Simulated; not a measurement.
A nudged elastic band was laid between two geometries of C3H5NS (10 atoms, charge 0, multiplicity 1).

Method: UKS PBE0/def2-SVP.

```json
{
  "movable images": "4",
  "climbing image": "no",
  "spring": "5.0 eV/Å²",
  "optimiser": "quadratic models (default)",
  "start path": "through a guess of the saddle point",
  "force threshold": "0.05 eV/Å",
  "iteration limit": "60",
  "end points": "relaxed"
}
```

Image 0:

```xyz
10
Properties=species:S:1:pos:R:3
N -1.522 0.066 -0.322
C -0.204 -0.146 0.024
C 0.463 -1.143 0.642
S 2.112 -0.488 0.409
C 0.954 0.722 -0.374
H -2.185 -0.544 0.144
H -1.821 1.035 -0.281
H 0.171 -2.079 1.117
H 1.004 1.715 0.102
H 1.113 0.810 -1.459
```

Image 5:

```xyz
10
Properties=species:S:1:pos:R:3
N -1.673 0.234 0.230
C -0.333 0.057 0.095
C 0.452 -1.058 0.401
S 1.914 -0.119 0.145
C 0.621 1.034 -0.347
H -2.254 -0.589 0.310
H -2.084 1.003 -0.281
H 0.338 -2.137 0.463
H 0.696 2.049 0.058
H 2.407 -0.524 -1.072
```

Which bonds break or form, and what moves?

Bonds broken: C5–H10. Bonds formed: S4–H10.

Give the energies along the band, and the barrier.

It converged. The highest image is number 4 of 0 to 5, 253.2 kJ/mol above the first end and 17.7 kJ/mol above the last; the last end lies 235.5 kJ/mol above the first. Neighbouring images differ by up to 1.9 eV, so the band resolves the path poorly. No image climbed, so the highest image needn't sit at the top of the path. The orbitals stay closed-shell, which can raise the energy where a bond breaks towards radicals; this wasn't checked here.

```tsv
image	path coordinate (Å)	energy (kJ/mol)	C5–H10 (Å)	S4–H10 (Å)
0	0.00	0.0	1.10	2.48
1	0.57	10.9	1.10	2.38
2	1.14	72.4	1.13	2.04
3	1.70	251.6	1.52	1.56
4	2.27	253.2	2.12	1.38
5	2.84	235.5	2.48	1.37
```

What is the geometry of the highest image?


```xyz
10
Properties=species:S:1:pos:R:3:forces:R:3
N -1.661 0.190 0.204 -0.04 0.00 0.04
C -0.306 0.053 0.167 -0.03 0.05 0.02
C 0.485 -1.054 0.561 -0.01 0.00 -0.02
S 1.959 -0.213 0.178 -0.09 0.12 -0.16
C 0.650 0.993 -0.256 -0.12 0.11 0.10
H -2.209 -0.657 0.129 -0.01 -0.01 0.01
H -2.038 0.971 -0.316 -0.02 0.00 0.02
H 0.336 -2.133 0.566 0.02 0.01 -0.06
H 0.784 2.049 -0.032 -0.07 0.09 0.07
H 2.083 -0.249 -1.198 0.37 -0.38 -0.02
```

The run took 2.2 min on 2 threads of Intel(R) Xeon(R) 6975P-C (Granite Rapids) (shared host), peak memory 0.31 GiB.
